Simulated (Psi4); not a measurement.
**AlH3SO (SMILES [OH][AlH][SH]) at B2PLYP/cc-pCVDZ (density fitting, density fitting for correlation, sweep point 2)**

What is the vertical electron affinity of AlH3SO at B2PLYP/cc-pCVDZ (density fitting, density fitting for correlation, sweep point 2)? 

The calculation is run with Psi4 1.11.

### Step 1. The molecule

AlH3SO has 6 atoms, charge 0, and is taken as a singlet. SMILES: `[OH][AlH][SH]`. The shape is that of a PBE0-D4/def2-TZVP optimisation. This is one conformer, not always the lowest.

Bond lengths: O1–Al2 1.690 Å, Al2–S3 2.186 Å, O1–H4 0.955 Å, Al2–H5 1.569 Å, S3–H6 1.344 Å. Angles: O1–Al2–S3 122.3°, O1–Al2–H5 118.4°, S3–Al2–H5 119.3°, Al2–O1–H4 126.2°, Al2–S3–H6 94.2°.

### Step 2. The energy at B2PLYP/cc-pCVDZ (density fitting, density fitting for correlation, sweep point 2)

The input, run.py:

```python
import psi4

psi4.set_memory(1600000000)
psi4.set_num_threads(1)
psi4.core.set_output_file('output.dat', False)

geom = psi4.geometry("""
0 1
O     -2.09551730    -1.00363354    -1.67240762
Al     0.50474585     0.73850497    -1.04123909
S      2.32096163     0.72886737     2.66867123
H     -2.95628755    -2.08965915    -0.51721804
H      1.64160508     2.41204643    -3.20894393
H      0.66404976    -0.90706854     3.68364313
units bohr
symmetry c1
""")

psi4.set_options({
    'basis': 'cc-pCVDZ',
    'puream': True,
    'scf_type': 'df',
    'dft_radial_points': 99,
    'dft_spherical_points': 590,
    'num_frozen_docc': 0,
})

energy_value = psi4.energy('b2plyp')
print('E =', round(energy_value, 9))
```

Launch:

```
$ python run.py
```

output.dat, shortened:

```text
[...]
  Running in c1 symmetry.
[...]
  Nuclear repulsion =  131.686377988683972
[...]
  Multiplicity = 1
[...]
  Nalpha       = 20
  Nbeta        = 20
[...]
    Number of basis functions: 87
[...]
   @DF-RKS iter   1:  -717.10985779522571   -5.55090e-01   8.19532e-03 DIIS/ADIIS
[...]
   @DF-RKS iter   8:  -717.28793189658870   -2.19437e-08   5.47028e-07 DIIS
[...]
    Orbital Energies [Eh]
    ---------------------
    Doubly Occupied:
       1A    -90.140763     2A    -57.075927     3A    -19.722187
       4A     -8.349732     5A     -6.195595     6A     -6.192687
       7A     -6.190336     8A     -4.469659     9A     -2.925289
      10A     -2.923447    11A     -2.921436    12A     -1.119643
      13A     -0.821116    14A     -0.589920    15A     -0.480316
      16A     -0.440198    17A     -0.403817    18A     -0.400733
      19A     -0.353750    20A     -0.318637
[...]
  @DF-RKS Final Energy:  -717.28793189658870
   => Energetics <=
    Nuclear Repulsion Energy =            131.6863779886839723
    One-Electron Energy =               -1255.3918488756696661
    Two-Electron Energy =                 432.2718177219747986
    DFT Exchange-Correlation Energy =     -25.8542787315777964
    Empirical Dispersion Energy =           0.0000000000000000
    VV10 Nonlocal Energy =                  0.0000000000000000
    Total Energy =                       -717.2879318965887023
[...]
 Multipole Moments:
 ------------------------------------------------------------------------------------
     Multipole            Electronic (a.u.)      Nuclear  (a.u.)        Total (a.u.)
 ------------------------------------------------------------------------------------
 L = 1.  Multiply by 2.5417464519 to convert [e a0] to [Debye]
 Dipole X            :          0.8261878           -1.2411211           -0.4149333
 Dipole Y            :          0.5476934           -0.9906190           -0.4429256
 Dipole Z            :          0.2199136            0.1271209            0.3470345
 Magnitude           :                                                    0.6991321
[...]
```

On the terminal:

```text
E = -717.546850273
```

It took 6.9 s on 1 thread of Intel Xeon 6975P-C (Granite Rapids), shared host; peak memory 0.89 GiB.

### Step 3. The doublet anion, same level

The input, alh3os.py:

```python
import psi4

psi4.set_memory(1600000000)
psi4.set_num_threads(1)
psi4.core.set_output_file('psi4.out', False)

geom = psi4.geometry("""
-1 2
O     -2.09551730    -1.00363354    -1.67240762
Al     0.50474585     0.73850497    -1.04123909
S      2.32096163     0.72886737     2.66867123
H     -2.95628755    -2.08965915    -0.51721804
H      1.64160508     2.41204643    -3.20894393
H      0.66404976    -0.90706854     3.68364313
units au
symmetry c1
""")

options = {'reference': 'uks', 'puream': True, 'scf_type': 'df', 'dft_radial_points': 99, 'dft_spherical_points': 590, 'num_frozen_docc': 0, 'maxiter': 100}
psi4.set_options(options)

E, wfn = psi4.energy('b2plyp/cc-pCVDZ', return_wfn=True)
print(f'total energy {E:.8f} hartree = {E * 27.211386:.5f} eV')
```

Launch:

```
$ python alh3os.py
```

psi4.out, shortened:

```text
[...]
  Running in c1 symmetry.
[...]
  Nuclear repulsion =  131.686377988683972
[...]
  Multiplicity = 2
[...]
  Nalpha       = 21
  Nbeta        = 20
[...]
    Number of basis functions: 87
[...]
   @DF-UKS iter   1:  -717.00169586756340   -4.46928e-01   8.83814e-03 ADIIS/DIIS
[...]
   @DF-UKS iter   9:  -717.23107038336570   -1.28195e-07   9.35149e-07 DIIS
[...]
   @S^2 Observed:                7.564279623E-01
[...]
    Orbital Energies [Eh]
    ---------------------
    Alpha Occupied:
       1A    -89.940136     2A    -56.831886     3A    -19.509807
       4A     -8.149611     5A     -5.996074     6A     -5.992375
       7A     -5.990645     8A     -4.227540     9A     -2.683907
      10A     -2.682252    11A     -2.680225    12A     -0.915578
      13A     -0.626675    14A     -0.383203    15A     -0.285469
      16A     -0.240366    17A     -0.209952    18A     -0.194098
      19A     -0.151569    20A     -0.132558    21A      0.093954
    Alpha Virtual:
      22A      0.219253    23A      0.244272    24A      0.278023
      25A      0.319082    26A      0.346073    27A      0.418778
[...]
  @DF-UKS Final Energy:  -717.23107038336570
   => Energetics <=
    Nuclear Repulsion Energy =            131.6863779886839723
    One-Electron Energy =               -1263.8023380670313145
    Two-Electron Energy =                 440.8447164485247640
    DFT Exchange-Correlation Energy =     -25.9598267535431120
    Empirical Dispersion Energy =           0.0000000000000000
    VV10 Nonlocal Energy =                  0.0000000000000000
    Total Energy =                       -717.2310703833657044
[...]
 Multipole Moments:
 ------------------------------------------------------------------------------------
     Multipole            Electronic (a.u.)      Nuclear  (a.u.)        Total (a.u.)
 ------------------------------------------------------------------------------------
 L = 1.  Multiply by 2.5417464519 to convert [e a0] to [Debye]
 Dipole X            :          0.8076264           -1.2411211           -0.4334947
 Dipole Y            :          0.1219217           -0.9906190           -0.8686973
 Dipole Z            :          1.2825939            0.1271209            1.4097148
 Magnitude           :                                                    1.7116801
[...]
```

Standard output:

```text
total energy -717.49213813 hartree = -19523.95552 eV
```

It took 11 s on 1 thread of Intel Xeon 6975P-C (Granite Rapids), shared host; peak memory 0.89 GiB.

### Step 4. Results

Level: B2PLYP/cc-pCVDZ (density fitting, density fitting for correlation, sweep point 2).

| quantity | value |
| --- | --- |
| singlet AlH3SO: total energy | -717.54685 Eh |
| singlet AlH3SO: HOMO energy (SCF part's orbitals) | -8.67 eV |
| singlet AlH3SO: LUMO energy (SCF part's orbitals) | 0.59 eV |
| singlet AlH3SO: HOMO–LUMO gap (SCF part's orbitals) | 9.26 eV |
| doublet anion: total energy | -717.49214 Eh |
| doublet anion: HOMO energy (SCF part's orbitals) (highest over α and β) | 2.56 eV |
| doublet anion: LUMO energy (SCF part's orbitals) (lowest over α and β) | 5.97 eV |
| doublet anion: ⟨S²⟩ | 0.756 |
| vertical electron affinity (to the doublet anion) | -1.489 eV |

What this shows: The anion lies 1.49 eV (34 kcal/mol) above the neutral: the electron isn't bound at this level, and such a value depends on the basis. Without diffuse functions anions come out too high. The HOMO (doublet anion) lies at positive energy, 2.56 eV; only total energies tell whether the electron is bound.
